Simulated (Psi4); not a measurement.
**SiHCl (SMILES [SiH]Cl): CC3/cc-pVTZ**

What is the energy change on altering one bond length of SiHCl at CC3/cc-pVTZ? 

Program for the calculation: Psi4 1.11.

2 further runs of the same task are left out: 2 that didn't finish.

### 1 Starting point

SiHCl has 3 atoms, charge 0, and is taken as a singlet. SMILES: `[SiH]Cl`. Geometry: relaxed at PBE0-D4/def2-TZVP.

Bond lengths: Si1–Cl2 2.077 Å, Si1–H3 1.529 Å. Angles: Cl2–Si1–H3 94.7°.

### 2 The energy at CC3/cc-pVTZ

Input file job.json:

```json
{
  "schema_name": "qcschema_input",
  "schema_version": 1,
  "molecule": {
    "schema_name": "qcschema_molecule",
    "schema_version": 2,
    "symbols": ["Si", "Cl", "H"],
    "geometry": [-1.03613683, 1.07897693, -0.44202584, 2.41019449, 0.66673317, 1.39127306, -1.37407656, -1.7457101, -0.94924723],
    "molecular_charge": 0,
    "molecular_multiplicity": 1,
    "fix_symmetry": "c1",
    "fix_com": true,
    "fix_orientation": true
  },
  "driver": "energy",
  "model": {
    "method": "cc3",
    "basis": "cc-pVTZ"
  },
  "keywords": {
    "reference": "rhf",
    "puream": true,
    "e_convergence": 1e-09,
    "d_convergence": 1e-08,
    "scf_type": "pk",
    "num_frozen_docc": 10
  }
}
```

On the command line:

```bash
$ psi4 --qcschema job.json -n 1 --memory 2200MB
```

stdout, shortened:

```text
[...]
  Running in c1 symmetry.
[...]
  Nuclear repulsion =   68.835516131216565
[...]
  Multiplicity = 1
[...]
  Nalpha       = 16
  Nbeta        = 16
[...]
    Number of basis functions: 82
[...]
   @RHF iter   1:  -749.02609986045263   -5.00500e-01   2.00139e-03 DIIS/ADIIS
[...]
   @RHF iter  10:  -749.04104233319572   -3.74030e-11   9.81629e-09 DIIS
[...]
    Orbital Energies [Eh]
    ---------------------
    Doubly Occupied:
       1A   -104.831727     2A    -68.841709     3A    -10.558397
       4A     -8.024655     5A     -8.023891     6A     -8.023458
       7A     -6.183786     8A     -4.285576     9A     -4.285163
      10A     -4.283762    11A     -1.097498    12A     -0.672882
      13A     -0.520512    14A     -0.479794    15A     -0.472788
      16A     -0.348676
[...]
  @RHF Final Energy:  -749.04104233319572
   => Energetics <=
    Nuclear Repulsion Energy =             68.8355161312165649
    One-Electron Energy =               -1173.8845709351983260
    Two-Electron Energy =                 356.0080124707861273
    Total Energy =                       -749.0410423331957190
[...]
 Multipole Moments:
 ------------------------------------------------------------------------------------
     Multipole            Electronic (a.u.)      Nuclear  (a.u.)        Total (a.u.)
 ------------------------------------------------------------------------------------
 L = 1.  Multiply by 2.5417464519 to convert [e a0] to [Debye]
 Dipole X            :        -25.5171717           25.0933142           -0.4238576
 Dipole Y            :        -24.7747270           24.6944308           -0.0802962
 Dipole Z            :        -16.7544785           16.5140330           -0.2404455
 Magnitude           :                                                    0.4938793
[...]
      * MP2 total energy                      = -749.329593849827347
[...]
```

The result, in JSON:

```text
{
 "driver": "energy",
 "model": {
  "method": "cc3",
  "basis": "cc-pVTZ"
 },
 "success": true,
 "return_result": -749.3770590615984,
 "properties": {
  "calcinfo_nbasis": 82,
  "calcinfo_nmo": 82,
  "calcinfo_nalpha": 16,
  "calcinfo_nbeta": 16,
  "calcinfo_natom": 3,
  "nuclear_repulsion_energy": 68.83551613121656,
  "return_energy": -749.3770590615984,
  "scf_one_electron_energy": -1173.8845709351983,
  "scf_two_electron_energy": 356.0080124707861,
  "scf_dipole_moment": [-0.42385756565061783, -0.08029618139319439, -0.24044546500719122],
  "scf_total_energy": -749.0410423331957,
  "scf_iterations": 10,
  "mp2_same_spin_correlation_energy": -0.06345659285263067,
  "mp2_opposite_spin_correlation_energy": -0.22509492377605606,
  "mp2_singles_energy": -4.853351148319941e-28,
  "mp2_doubles_energy": -0.2885515166286867,
  "mp2_correlation_energy": -0.2885515166286867,
  "mp2_total_energy": -749.3295938498273
 }
}
```

Wall time 5.1 min (1 thread of Intel Xeon at 2.50GHz (Skylake/Cascade Lake), shared host); peak memory 0.5 GiB.

### 3 The distorted shape at the same level

Input file calc.py:

```python
import psi4

psi4.set_memory(2200000000)
psi4.set_num_threads(1)
psi4.set_output_file('output.dat', False)

m = psi4.geometry("""
Si    -2.06995875     1.20264060    -0.99197393
Cl     2.41019449     0.66673317     1.39127306
H     -2.40789848    -1.62204642    -1.49919532
units bohr
symmetry c1
""")

psi4.set_options({
    'basis': 'cc-pVTZ',
    'puream': True,
    'e_convergence': 1e-09,
    'd_convergence': 1e-08,
    'scf_type': 'pk',
    'num_frozen_docc': 10,
})

E = psi4.energy("cc3")
print(f'total energy {E:.8f} hartree = {E * 27.211386:.5f} eV')
for k, v in sorted(psi4.core.scalar_variables().items()):
    print(f'{k:45s} {v:18.10f}')
```

On the command line:

```bash
$ python calc.py
```

output.dat, shortened:

```text
[...]
  Running in c1 symmetry.
[...]
  Nuclear repulsion =   54.287710223462739
[...]
  Multiplicity = 1
[...]
  Nalpha       = 16
  Nbeta        = 16
[...]
    Number of basis functions: 82
[...]
   @RHF iter   1:  -748.94498066679682   -8.36210e-01   3.11509e-03 DIIS/ADIIS
[...]
   @RHF iter  12:  -748.99098046854124   -4.43379e-12   4.01019e-09 DIIS
[...]
    Orbital Energies [Eh]
    ---------------------
    Doubly Occupied:
       1A   -104.775047     2A    -68.908585     3A    -10.497784
       4A     -7.963920     5A     -7.963221     6A     -7.963056
       7A     -6.246335     8A     -4.346927     9A     -4.345774
      10A     -4.345152    11A     -0.997955    12A     -0.688001
      13A     -0.457802    14A     -0.407617    15A     -0.404921
      16A     -0.383233
[...]
  @RHF Final Energy:  -748.99098046854124
   => Energetics <=
    Nuclear Repulsion Energy =             54.2877102234627387
    One-Electron Energy =               -1145.1667233871478402
    Two-Electron Energy =                 341.8880326951439770
    Total Energy =                       -748.9909804685412382
[...]
 Multipole Moments:
 ------------------------------------------------------------------------------------
     Multipole            Electronic (a.u.)      Nuclear  (a.u.)        Total (a.u.)
 ------------------------------------------------------------------------------------
 L = 1.  Multiply by 2.5417464519 to convert [e a0] to [Debye]
 Dipole X            :          0.5856174           -2.7899898           -2.2043724
 Dipole Y            :          1.1920026           -1.1395461            0.0524565
 Dipole Z            :          0.0000000           -0.0000000            0.0000000
 Magnitude           :                                                    2.2049964
[...]
      * MP2 total energy                      = -749.276808793638452
[...]
```

The script printed:

```text
total energy -749.32755553 hartree = -20390.24135 eV
CC D1 DIAGNOSTIC                                    0.0619274614
CC D2 DIAGNOSTIC                                    0.2384340958
CC NEW D1 DIAGNOSTIC                                0.0619274614
CC T1 DIAGNOSTIC                                    0.0246164940
CC3 CORRELATION ENERGY                             -0.3365750647
CC3 TOTAL ENERGY                                 -749.3275555333
CURRENT CORRELATION ENERGY                         -0.3365750647
CURRENT ENERGY                                   -749.3275555333
CURRENT REFERENCE ENERGY                         -748.9909804685
DD SOLVATION ENERGY                                 0.0000000000
HF KINETIC ENERGY                                 748.6705747454
HF POTENTIAL ENERGY                             -1497.6615552139
HF TOTAL ENERGY                                  -748.9909804685
HF VIRIAL RATIO                                     2.0004279662
MP2 CORRELATION ENERGY                             -0.2858283251
MP2 DOUBLES ENERGY                                 -0.2858283251
MP2 OPPOSITE-SPIN CORRELATION ENERGY               -0.2251770856
MP2 SAME-SPIN CORRELATION ENERGY                   -0.0606512395
MP2 SINGLES ENERGY                                 -0.0000000000
MP2 TOTAL ENERGY                                 -749.2768087936
NUCLEAR REPULSION ENERGY                           54.2877102235
ONE-ELECTRON ENERGY                             -1145.1667233871
PCM POLARIZATION ENERGY                             0.0000000000
PE ENERGY                                           0.0000000000
SCF ITERATION ENERGY                             -748.9909804685
SCF ITERATIONS                                     12.0000000000
SCF TOTAL ENERGY                                 -748.9909804685
TWO-ELECTRON ENERGY                               341.8880326951
```

Run time: 6.4 min. Hardware: 1 thread of Intel Xeon at 2.50GHz (Skylake/Cascade Lake), shared host; peak memory 0.5 GiB.

### 4 What came out

At CC3/cc-pVTZ, 10 core orbitals frozen:

```
                                                           quantity          value
                     first shape: ground-state or mean-field energy  -749.37706 Eh
                   first shape: HOMO energy (Hartree–Fock orbitals)       -9.49 eV
                   first shape: LUMO energy (Hartree–Fock orbitals)        0.26 eV
                 first shape: HOMO–LUMO gap (Hartree–Fock orbitals)        9.75 eV
          first shape: correlation energy (10 core orbitals frozen)     -336.0 mEh
                                         first shape: T1 diagnostic          0.014
                 distorted shape: ground-state or mean-field energy  -749.32756 Eh
               distorted shape: HOMO energy (Hartree–Fock orbitals)      -10.43 eV
               distorted shape: LUMO energy (Hartree–Fock orbitals)       -0.92 eV
             distorted shape: HOMO–LUMO gap (Hartree–Fock orbitals)        9.51 eV
      distorted shape: correlation energy (10 core orbitals frozen)     -336.6 mEh
                                     distorted shape: T1 diagnostic          0.025
energy change with the Si1–Cl2 bond stretched from 2.077 to 2.700 Å       1.347 eV
```

**Reading.** With the Si1–Cl2 bond stretched from 2.077 to 2.700 Å the energy rises by 1.35 eV (31 kcal/mol). The first shape isn't relaxed at this level, so the change isn't measured from a minimum. The T1 diagnostic (distorted shape) of 0.025 is above the customary mark for such species, so a single reference may not serve.
